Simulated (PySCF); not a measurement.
## Two-photon absorption: 4-chloro-3-methyl-1-butene, C$_{5}$H$_{9}$Cl

Geometry (Å), atoms numbered from 1 in this order:
```xyz
15

C     1.727   -0.292   -0.061
C     0.458    0.023    0.200
C    -0.684   -0.109   -0.769
C    -1.763   -1.043   -0.227
C    -1.224    1.285   -1.072
Cl   -2.499    1.267   -2.329
H     2.025   -0.683   -1.039
H     2.512   -0.176    0.691
H     0.196    0.409    1.195
H    -0.293   -0.522   -1.715
H    -2.155   -0.674    0.735
H    -2.603   -1.113   -0.932
H    -1.357   -2.051   -0.062
H    -1.667    1.744   -0.175
H    -0.424    1.941   -1.441
```

Computed with TDDFT CAM-B3LYP/def2-TZVPD excited states, vertical, gas phase in PySCF. Geometry: PBE0-D3(BJ)/def2-SVP.

**Question.** Give the one- and two-photon strengths of the lowest singlets.

**Answer.** δ for parallel linear polarisation; σ at the peak of a Lorentzian of half width 0.1 eV, single beam; Ω is circular over linear.
| state | E (eV) | f | photon λ (nm) | δ (au) | σ (GM) | Ω | main |
| --- | --- | --- | --- | --- | --- | --- | --- |
| S1 | 6.97 | 0.205 | 356 | 3.61 | 0.06 | 0.38 | HOMO→LUMO 0.60, HOMO→LUMO+1 0.15 |
| S2 | 7.11 | 0.062 | 349 | 26 | 0.48 | 1.39 | HOMO→LUMO+1 0.48, HOMO−1→LUMO 0.15 |
| S3 | 7.12 | 0.030 | 348 | 5.86 | 0.11 | 1.49 | HOMO−1→LUMO 0.50, HOMO→LUMO+1 0.15 |
| S4 | 7.38 | 0.242 | 336 | 4.19 | 0.08 | 0.78 | HOMO−2→LUMO 0.45, HOMO→LUMO 0.19 |
| S5 | 7.47 | 0.002 | 332 | 38.4 | 0.79 | 1.50 | HOMO→LUMO+2 0.79 |
| S6 | 7.79 | 0.017 | 318 | 11.4 | 0.25 | 1.19 | HOMO→LUMO+3 0.27, HOMO→LUMO+5 0.21 |

Among these, the strongest one-photon state is S4, the strongest two-photon state S5, with a dipole change of 1.6 D (relaxed, norm of the difference vector).

The PySCF run behind this (15 atoms in its input) took 2.8 min on one thread of Arm Neoverse V1. The host was shared, so the time is rough.
